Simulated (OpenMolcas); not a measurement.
# A workflow on H2O3 (trioxidane)

Aim: the energy (HF/ANO-R0), then a single-point energy (CASSCF(6,6)/ANO-R2), then the energy (CASPT2(6,6)/ANO-R2) of H2O3 (trioxidane). 

The results are computed with OpenMolcas 26.06.

## (1) The structure to begin with

H2O3: 5 atoms, total charge 0, spin state singlet. SMILES: `OOO`. Geometry: relaxed at GFN2-xTB. This is a higher conformer, about 11 kJ/mol above the lowest found by a separate search.

Bond lengths: O1–O2 1.390 Å, O2–O3 1.391 Å, O1–H4 0.972 Å, O3–H5 0.972 Å. Angles: O1–O2–O3 110.7°, O2–O1–H4 106.7°, O2–O3–H5 106.5°.

## (2) A single-point energy at HF/ANO-R0 (sfX2C) (run 1)

File mol.xyz:

```xyz
5

O     -0.984020    -0.692710    -0.137760
O     -0.127030    -0.049090     0.747210
O      1.176430    -0.056790     0.262120
H     -1.378730    -0.001520    -0.695970
H      1.313340     0.800110    -0.175600
```

File step1.input:

```
>>> EXPORT MOLCAS_PRINT=2

&GATEWAY
 Coord
 mol.xyz
 Basis
 ANO-R0
 Group
 NoSym

&SEWARD

&SCF
 PrOrbitals
 1 1
```

On the command line:

```console
$ export MOLCAS_MEM=1860
$ pymolcas step1.input > step1.log
```

What it wrote:

```text
--- Start Module: gateway ---
[...]
--- Stop Module: gateway /rc=_RC_ALL_IS_WELL_ ---
--- Start Module: seward ---
[...]
      Basis functions           17
--- Stop Module: seward /rc=_RC_ALL_IS_WELL_ ---
[...]
--- Start Module: scf ---
[...]
       Convergence after  10 Iterations
[...]
::    Total SCF energy                               -225.2393800535
[...]
      Total spin, S                                     0.0000000000
[...]
      Total electronic charge=   26.000000
      Total            charge=   -0.000000
[...]
      Dipole Moment (debye):
      Origin of the operator (angstrom)=    0.0196   -0.2394    0.2612
                   X= -3.7535E-01               Y=  2.3576E+00               Z= -1.5999E+00           Total=  2.8738E+00
      Quadrupole Moment (debye*angstrom):
[...]
--- Stop Module: scf /rc=_RC_ALL_IS_WELL_ ---
[...]
```

It took 2.1 s on 1 thread of Arm Neoverse V1, shared host; peak memory 0.37 GiB.

## (3) A single-point energy at CASSCF(6,6)/ANO-R2 (sfX2C, RICD fitting) (run 2)

mol.xyz is that of step 2.

File step2.input:

```
* H2O3 CASSCF
>>> EXPORT MOLCAS_PRINT=2
&GATEWAY
Coord
mol.xyz
Basis
ANO-R0
Group
NoSym
&SEWARD
&RASSCF
FileOrb
$CurrDir/step1.ScfOrb
Alter
4
1 5 11
1 6 12
1 8 13
1 16 17
Spin
1
Nactel
6 0 0
Inactive
10
Ras2
6
OrbListing
Nothing
>>> COPY $Project.RunFile RUNFIL1
>>> COPY $Project.RasOrb INPORB
&GATEWAY
Coord
mol.xyz
Basis
ANO-R2
Group
NoSym
RICD
&SEWARD
>>> COPY $Project.RunFile RUNFIL2
&EXPBAS
&RASSCF
FileOrb
$Project.ExpOrb
Spin
1
Nactel
6 0 0
Inactive
10
Ras2
6
OrbListing
Nothing
OrbAppear
Compact
```

On the command line:

```console
$ export MOLCAS_MEM=1860
$ pymolcas step2.input > step2.log
```

What it wrote:

```text
--- Start Module: gateway ---
[...]
--- Stop Module: gateway /rc=_RC_ALL_IS_WELL_ ---
[...]
      Basis functions           17
[...]
      Number of active orbitals                  6
[...]
      Spin quantum number                      0.0
[...]
      Active orbitals                            6
[...]
      Number of CSFs                           175
[...]
      Number of root(s) required                 1
[...]
      Convergence after 29 iterations
[...]
      printout of CI-coefficients larger than  0.05 for root  1
      energy=    -225.322817
      conf/sym  111111     Coeff  Weight
             1  222000  -0.97027 0.94143
            16  220002   0.16407 0.02692
            29  202200   0.06154 0.00379
            30  202ud0  -0.05052 0.00255
            36  ud2ud0   0.06461 0.00417
            42  022ud0   0.06226 0.00388
[...]
      Natural orbitals and occupation numbers for root  1
      sym 1:   1.971982   1.971164   1.937306   0.028670   0.027812   0.063066
      ************************************************************************************************************************
      *                                                    Final results                                                     *
[...]
::    RASSCF root number  1 Total energy:   -225.32281658
[...]
      Basis functions          127
[...]
--- Start Module: expbas ---
[...]
--- Stop Module: expbas /rc=_RC_ALL_IS_WELL_ ---
--- Start Module: rasscf ---
[...]
      Convergence after 19 iterations
[...]
      Natural orbitals and occupation numbers for root  1
      sym 1:   1.978350   1.976414   1.945667   0.023336   0.021634   0.054600
      ************************************************************************************************************************
      *                                                    Final results                                                     *
[...]
::    RASSCF root number  1 Total energy:   -225.89521833
[...]
      Total electronic charge=   26.000000
      Total            charge=   -0.000000
[...]
      Dipole Moment (debye):
      Origin of the operator (angstrom)=    0.0196   -0.2394    0.2612
                   X= -3.7152E-01               Y=  2.5314E+00               Z= -1.8417E+00           Total=  3.1524E+00
      Quadrupole Moment (debye*angstrom):
[...]
--- Stop Module: rasscf /rc=_RC_ALL_IS_WELL_ ---
[...]
```

Wall time 22 s (1 thread of Arm Neoverse V1, shared host); peak memory 0.37 GiB.

## (4) The energy at CASPT2(6,6)/ANO-R2 (sfX2C, RICD fitting, ipea shift 0.25 Eh, pt2 variant SS) (run 3)

mol.xyz is that of step 3.

File step3.inp:

```
>>> EXPORT MOLCAS_PRINT=2

&gateway
 coord=mol.xyz
 basis=ANO-R2
 group=NoSym
 ricd

&seward

&rasscf
 fileorb=$CurrDir/step2.RasOrb
 spin=1
 nactel=6 0 0
 inactive=10
 ras2=6
 orblisting=Nothing
 orbappear=Compact

&caspt2
 imaginary=0.2
```

On the command line:

```console
$ export MOLCAS_MEM=1860
$ pymolcas step3.inp > step3.log
```

What it wrote:

```text
--- Start Module: gateway ---
[...]
--- Stop Module: gateway /rc=_RC_ALL_IS_WELL_ ---
[...]
      Basis functions          127
[...]
--- Start Module: rasscf ---
[...]
      Number of active orbitals                  6
[...]
      Spin quantum number                      0.0
[...]
      Active orbitals                            6
[...]
      Number of CSFs                           175
[...]
      Number of root(s) required                 1
[...]
      Convergence after  4 iterations
[...]
      printout of CI-coefficients larger than  0.05 for root  1
      energy=    -225.895218
      conf/sym  111111     Coeff  Weight
             1  222000  -0.97519 0.95100
            16  220002   0.15660 0.02452
            29  202200   0.09397 0.00883
            43  022020   0.09996 0.00999
      Natural orbitals and occupation numbers for root  1
      sym 1:   1.978349   1.976414   1.945671   0.023335   0.021634   0.054597
      ************************************************************************************************************************
      *                                                    Final results                                                     *
[...]
::    RASSCF root number  1 Total energy:   -225.89521833
[...]
      Total electronic charge=   26.000000
      Total            charge=   -0.000000
[...]
      Dipole Moment (debye):
      Origin of the operator (angstrom)=    0.0196   -0.2394    0.2612
                   X= -3.7151E-01               Y=  2.5314E+00               Z= -1.8417E+00           Total=  3.1524E+00
      Quadrupole Moment (debye*angstrom):
[...]
--- Stop Module: rasscf /rc=_RC_ALL_IS_WELL_ ---
[...]
--- Start Module: caspt2 ---
[...]
      E2 (Variational):          -0.6533988670
      Total energy:            -226.5486171987
[...]
      Reference weight:           0.87050
[...]
::    CASPT2 Root  1     Total energy:   -226.54861720
[...]
--- Stop Module: caspt2 /rc=_RC_ALL_IS_WELL_ ---
[...]
```

Run time: 15 s. Hardware: 1 thread of Arm Neoverse V1, shared host; peak memory 0.2 GiB.

## (5) Outcome

| quantity | value |
| --- | --- |
| run 1, HF/ANO-R0: total energy | -225.23938 Eh |
| run 1, HF/ANO-R0: dipole moment | 2.87 D |
| run 1, HF/ANO-R0: HOMO energy | -10.45 eV |
| run 1, HF/ANO-R0: LUMO energy | 5.94 eV |
| run 1, HF/ANO-R0: HOMO–LUMO gap | 16.40 eV |
| run 2, CASSCF(6,6)/ANO-R2: total energy | -225.89522 Eh |
| run 2, CASSCF(6,6)/ANO-R2: dipole moment (CASSCF density) | 3.15 D |
| run 3, CASPT2(6,6)/ANO-R2: total energy | -226.54862 Eh |
| run 3, CASPT2(6,6)/ANO-R2: dipole moment (CASSCF density) | 3.15 D |
